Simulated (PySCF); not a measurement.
# NO2F (nitryl fluoride) at 3 levels

Aim: a comparison of 3 runs (CAM-B3LYP/cc-pVTZ, M06-2X/cc-pVTZ, SVWN5/cc-pVTZ) of NO2F (nitryl fluoride). The job is set up through a Python script.

The results are computed with PySCF 2.14.0.

### 1 The system as given

The species is NO2F (4 atoms), meant as a singlet with charge 0. SMILES: `O=[N+]([O-])F`. The shape is that of a PBE0-D4/def2-TZVP optimisation.

Bond lengths: O1–N2 1.170 Å, N2–O3 1.170 Å, N2–F4 1.442 Å. Angles: O1–N2–O3 135.6°, O1–N2–F4 112.2°, O3–N2–F4 112.2°.

### 2 The energy at CAM-B3LYP/cc-pVTZ (run 1)

input.xyz reads:

```xyz
4

O      0.188290     0.469930     1.120250
N      0.079720    -0.071800     0.089140
O      0.476580    -1.068680    -0.376880
F     -0.744590     0.670550    -0.832510
```

job.py reads:

```python
from pyscf import gto, dft

mol = gto.M(
    atom='input.xyz',
    max_memory=1860,
    verbose=3,
    spin=0,
    basis='cc-pvtz',
)

mf = dft.RKS(mol, xc='cam-b3lyp')
mf.conv_tol = 1e-10
mf.grids.level = 5
mf.kernel()
if not mf.converged:
    mf = mf.newton().run(mf.mo_coeff, mf.mo_occ)

etot = mf.e_tot
print('E = %.10f Eh' % etot)
```

On the command line:

```bash
$ OMP_NUM_THREADS=1 python job.py
```

Log:

```text
converged SCF energy = -304.918336507239
E = -304.9183365072 Eh
```

Wall time 38 s (1 thread of Intel Xeon at 2.70GHz, shared host); peak memory 0.65 GiB.

### 3 The energy at M06-2X/cc-pVTZ (run 2)

mol.xyz reads:

```xyz
4
FNO2
O      0.188290     0.469930     1.120250
N      0.079720    -0.071800     0.089140
O      0.476580    -1.068680    -0.376880
F     -0.744590     0.670550    -0.832510
```

input.py reads:

```python
from pyscf import gto, dft

mol = gto.M(
    atom='mol.xyz',
    max_memory=1860,
    verbose=3,
    basis='cc-pvtz',
)

mf = dft.RKS(mol, xc='m06-2x')
mf.conv_tol = 1e-10
mf.grids.level = 5
mf.kernel()
if not mf.converged:
    mf = mf.newton().run(mf.mo_coeff, mf.mo_occ)

energy = mf.e_tot
print('Final energy', energy)
```

On the command line:

```bash
$ OMP_NUM_THREADS=1 python input.py
```

Log:

```text
converged SCF energy = -304.892537767887
Final energy -304.8925377678872
```

Run time: 32 s. Hardware: 1 thread of Intel Xeon at 2.70GHz, shared host; peak memory 0.7 GiB.

### 4 A single-point energy at SVWN5/cc-pVTZ (run 3)

job.py reads:

```python
# nitryl fluoride
from pyscf import gto, dft

mol = gto.M(
    atom='''
O      0.188290     0.469930     1.120250
N      0.079720    -0.071800     0.089140
O      0.476580    -1.068680    -0.376880
F     -0.744590     0.670550    -0.832510
''',
    charge=0,
    basis='cc-pvtz',
    max_memory=1860,
    spin=0,
    verbose=3,
)

myscf = dft.RKS(mol)
myscf.xc = 'svwn'
myscf.conv_tol = 1e-10
myscf.grids.level = 5
myscf.kernel()
if not myscf.converged:
    myscf = myscf.newton().run(myscf.mo_coeff, myscf.mo_occ)

e_tot = myscf.e_tot
print('E(%s) = %.9f' % ('SVWN5', e_tot))
```

On the command line:

```bash
$ OMP_NUM_THREADS=1 python job.py
```

Log:

```text
converged SCF energy = -302.93801377311
E(SVWN5) = -302.938013773
```

Wall time 12 s (1 thread of Intel Xeon at 2.70GHz, shared host); peak memory 0.45 GiB.

### 5 Overview of the runs

| run | level | energy (Eh) | dipole moment (D) | HOMO energy (eV) | LUMO energy (eV) | wall time |
| --- | --- | --- | --- | --- | --- | --- |
| 1 | CAM-B3LYP/cc-pVTZ | -304.918337 | 0.26 | -11.88 | -1.25 | 38 s |
| 2 | M06-2X/cc-pVTZ | -304.892538 | 0.25 | -12.37 | -1.29 | 32 s |
| 3 | SVWN5/cc-pVTZ | -302.938014 | 0.33 | -8.57 | -3.77 | 12 s |

### 6 Outcome

| quantity | value |
| --- | --- |
| run 3: total energy | -302.93801 Eh |
| run 3: dipole moment | 0.33 D |
| run 3: HOMO energy | -8.57 eV |
| run 3: LUMO energy | -3.77 eV |
| run 3: HOMO–LUMO gap | 4.80 eV |

**Reading.** The dipole moment (its size) runs from 0.25 D (M06-2X/cc-pVTZ) to 0.33 D (SVWN5/cc-pVTZ). The HOMO–LUMO gap runs from 4.80 eV (SVWN5/cc-pVTZ) to 11.08 eV (M06-2X/cc-pVTZ). Totals of different functionals can't be ranked against each other. All runs together took 82 s, the longest 38 s.
